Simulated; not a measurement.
We consider 1T (CdI2-type) ZrS2, described by r²SCAN (PAW).

Run with plane-wave cutoff 600 eV, 12×12×6 k mesh (along the axes of the cell as run), scalar-relativistic PAW data made under PBE.

Cell (relaxed at this level):

```xyz
3
Lattice="3.6910 0.0000 0.0000 -1.8455 3.1965 0.0000 0.0000 0.0000 6.0976" Properties=species:S:1:pos:R:3 pbc="T T T"
Zr     0.0000     0.0000     0.0000
S      0.0000     2.1310     1.4367
S      1.8455     1.0655     4.6609
```

Problem. What does this level give for the elastic constant C13, Young modulus, elastic constant C11, Voigt–Reuss–Hill shear modulus (Hill average), elastic constant C66, elastic constant C12, elastic constant C33 and elastic constant C44?

Solution. 
- elastic constant C13 = 3.60 GPa
- Young modulus = 47.4 GPa
- elastic constant C11 = 134 GPa
- Voigt–Reuss–Hill shear modulus (Hill average) = 19.6 GPa
- elastic constant C66 = 54.0 GPa
- elastic constant C12 = 26.2 GPa
- elastic constant C33 = 17.4 GPa
- elastic constant C44 = 5.02 GPa

Note: the cell comes from a level without a dispersion term, which matters for the spacing of layers, chains or molecules; the cell has widely spaced layers and the level no dispersion term, so their spacing and the moduli can rest on weak binding.

Elastic constants are with the ions relaxed.

The computed numbers hold no vibrational or temperature effects.

The program is an electronic-structure code.
